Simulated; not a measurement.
**AlH6NSi: structure from calculated spectroscopic constants**

These gas-phase data were calculated for one isomer of AlH6NSi at PBE-D3(BJ)/def2-SVP (harmonic, unscaled wavenumbers; equilibrium rotational constants with average atomic masses):

* rotational constants: 27.07, 2.961, 2.755 GHz
* all wavenumbers above 1500 cm⁻¹: 3477, 2180, 2143, 2137, 1904, 1887

Candidates:

(1) `[AlH2][NH][SiH3]`, a singlet
(2) `[NH2+]1[AlH2-][SiH2]1`, a singlet
(3) `[NH2][AlH][SiH3]`, a singlet

Q: Which structure fits?

A: Candidate (1). 1 mode lies between 3250 and 3800 cm⁻¹, one for each N–H bond, while (2) has 2, (3) has 2.

The same quantities for all candidates:

|  | rotational constants (GHz) | wavenumbers above 1500 cm⁻¹ | E above the lowest, PBE-D3(BJ)/def2-SVP (kcal/mol) |
| --- | --- | --- | --- |
| (1) | 27.07, 2.961, 2.755 | 3477, 2180, 2143, 2137, 1904, 1887 | 0.0 |
| (2) | 11.68, 4.815, 3.846 | 3516, 3426, 2132, 2113, 1879, 1864 | 13.4 |
| (3) | 16.95, 2.897, 2.548 | 3582, 3490, 2139, 2139, 2127, 1871 | 5.4 |

Harmonic stretches to hydrogen usually lie a few per cent above observed fundamentals. Each candidate is one conformer. Programs: an electronic-structure code.

Timing: 6 timed runs behind this (inputs of 9 atoms) took 20 to 89 s of wall time each (median 67 s), on one thread of AMD EPYC (Zen 3). Launch command: `dft run input.yaml --threads 1 --pin off --max-ram 2610MiB --events-out events.jsonl --progress --plain --runs-dir runs`. The hosts were shared with other jobs. The program was a development build.
